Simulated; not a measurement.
Zinc-blende GaN (metastable phase), relaxed (plane waves) with several semilocal functionals. Each gives its own volume and its own elastic constant C11:

| level | V0 (Å³/atom) | elastic constant C11 (GPa) | ln V0 | ln C11 |
|---|---|---|---|---|
| LDA | 11.054 | 289.6 | 2.4028 | 5.6685 |
| r²SCAN+rVV10 | 11.303 | 286.7 | 2.4251 | 5.6584 |
| r²SCAN | 11.374 | 284.4 | 2.4313 | 5.6504 |
| PBEsol | 11.375 | 270.7 | 2.4314 | 5.6010 |
| revPBE | 11.964 | 244.2 | 2.4819 | 5.4980 |
| BLYP | 12.141 | 241.8 | 2.4966 | 5.4881 |

Fit a straight line to ln C11 against ln V0. What does it predict for PBE, whose volume is 11.762 Å³/atom?

With x = ln V0 and y = ln C11: means 2.44485 and 5.59407; Σ(Δx Δy) = -0.01430, Σ(Δx²) = 0.006574, so the slope is -2.18. At x = 2.4649 the line gives y = 5.59407 + (-2.18) × (2.4649 − 2.44485) = 5.5504, or 257.3 GPa. The run with PBE gives 253.7 GPa, -1.4 % from the line. The rows used scatter about it by up to 2.7 %, while the largest value lies 20 % above the smallest.

The program's density-functional and Hartree–Fock values are scalar-relativistic unless marked +SOC, with PAW data made under PBE.

The program is an electronic-structure code.
